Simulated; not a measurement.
The input, for the program:

```yaml
crystal:
  periodic: [false, false, false]
  atoms:
    - {symbol: B, position_ang: [0.000000, -0.942503, 1.578277]}
    - {symbol: Ge, position_ang: [0.000000, 0.265030, 0.028430]}
    - {symbol: C, position_ang: [0.000000, -0.754527, -1.592575]}
basis:
  gaussian: {orbitals: cc-pVDZ}
magnetization: {spin_polarized: true, initial_magnetization: 5}
correlation: {method: ccsdt_q, electrons: outside_noble_gas}
```

```sh
$ dft run in.yaml --threads 1 --pin off --events-out ev --progress --plain --max-ram 2393MiB
```

The program prints:

```
1068 factors; integrals over basis functions are off by at most 1.5e-7 eV
mean field evaluation 1: about -58165.2223 eV, gradient 9.3e0 eV
mean field evaluation 2: about -58165.2271 eV, gradient 9.3e0 eV
mean field evaluation 4: about -58166.6015 eV, gradient 2.6e0 eV
mean field evaluation 8: about -58167.1180 eV, gradient 2.5e-1 eV
mean field evaluation 16: about -58166.2705 eV, gradient 4.6e0 eV
mean field evaluation 32: about -58167.1237 eV, gradient 3.3e-3 eV
mean field evaluation 64: about -58167.1232 eV, gradient 5.9e-2 eV
mean field evaluation 96: about -58166.1365 eV, gradient 1.3e-1 eV
mean field evaluation 128: about -58167.1237 eV, gradient 7.4e-3 eV
mean field evaluation 160: about -58165.4349 eV, gradient 3.4e-4 eV
...
mean field -58167.12374188 eV, -2137.6023704217 hartree, gradient 3.2e-6 eV, S^2 8.775571; 13 other end points of the search recorded, 0 dependent functions left out
determinant -58167.12374188 eV, -2137.6023704217 hartree, with singles and doubles -58172.78694819 eV, -2137.8104894147 hartree
determinant -58166.13628191 eV, -2137.5660819370 hartree, with singles and doubles -58171.75306066 eV, -2137.7724947488 hartree
determinant -58165.67572963 eV, -2137.5491569530 hartree, with singles and doubles -58170.98423645 eV, -2137.7442409801 hartree
determinant -58165.43487161 eV, -2137.5403055840 hartree, with singles and doubles -58170.52411359 eV, -2137.7273317771 hartree
determinant -58164.61253273 eV, -2137.5100851876 hartree, with singles and doubles -58170.09717598 eV, -2137.7116421093 hartree
16 core orbitals not correlated: weight in the atoms' cores, before any rotation towards them, 0.999 or more for the frozen orbitals, at most 0.001 for the correlated occupied ones
reference -58167.12374188 eV, -2137.6023704217 hartree; 8, 3 occupied and 31, 36 virtual orbitals, 1068 factors
second order -4.42169937 eV of doubles, -0.00000000 eV of singles
...
cycle  25  -6.00853809 eV  change   -1.4e-7 eV  update   1.8e-5
cycle  26  -6.00854407 eV  change   -6.0e-6 eV  update   1.4e-5
cycle  27  -6.00854931 eV  change   -5.2e-6 eV  update   9.9e-6
cycle  28  -6.00855127 eV  change   -2.0e-6 eV  update   6.0e-6
cycle  29  -6.00855357 eV  change   -2.3e-6 eV  update   4.5e-6
cycle  30  -6.00855502 eV  change   -1.5e-6 eV  update   2.9e-6
cycle  31  -6.00855670 eV  change   -1.7e-6 eV  update   2.0e-6
cycle  32  -6.00855819 eV  change   -1.5e-6 eV  update   1.5e-6
cycle  33  -6.00855954 eV  change   -1.3e-6 eV  update   1.1e-6
cycle  34  -6.00856003 eV  change   -5.0e-7 eV  update   7.5e-7
perturbative correction -0.02536750 eV, -0.0009322383 hartree
Total energy: -58173.15766942 eV, -2137.8241131685 hartree
```

The T1 diagnostic is 0.064.

Ran on 1 thread of Arm Neoverse V1, shared host: 53 s wall, 0.37 GiB peak host memory.
